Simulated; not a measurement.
Input for the program: R-B3LYP/def2-TZVPPD on CH2F2 (SMILES FCF) with ghost functions, monomers drawn apart or pushed together. Files ending in .json are basis or fitting sets from the Basis Set Exchange.

Input:
```yaml
crystal:
  periodic: [false, false, false]
  atoms:
    - {symbol: F, position_ang: [0.77749430, 0.90569748, 2.63326319]}
    - {symbol: C, position_ang: [0.41043918, -0.17347902, 3.41747859]}
    - {symbol: F, position_ang: [-0.69214013, 0.17703478, 4.11750912]}
    - {symbol: H, position_ang: [1.23056691, -0.37205048, 4.10646472]}
    - {symbol: H, position_ang: [0.17232782, -1.00408937, 2.75381345]}
basis:
  gaussian:
    orbitals: def2-TZVPPD.json
    ghost_atoms:
      - {symbol: F, position_ang: [-0.12660359, 0.09559028, -0.06366124]}
      - {symbol: H, position_ang: [0.19281855, 0.62387333, 0.63389235]}
hamiltonian:
  xc: {name: B3LYP}
scf: {lower_state_search: off}
```

**Question.** What total energy does the run end on?

**Answer.** -239.0983 hartree.
